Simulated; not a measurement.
**How the LO phonon frequency at X of rock-salt NaCl moves with the method**

No measured value is used here.

```
level (code)     value (cm⁻¹)  cell (Å³/atom)
---------------  ------------  --------------
LDA              210           20.39
PBE              172           23.10
PBEsol           ___           21.97
r²SCAN           194           22.04
```

Task: Complete the blanks.

Result: 
- PBEsol, value (cm⁻¹): 186

Each level is taken at its own relaxed cell. Cutoffs differ between the levels. The program's density-functional and Hartree–Fock values are scalar-relativistic unless marked +SOC, with PAW data made under PBE.
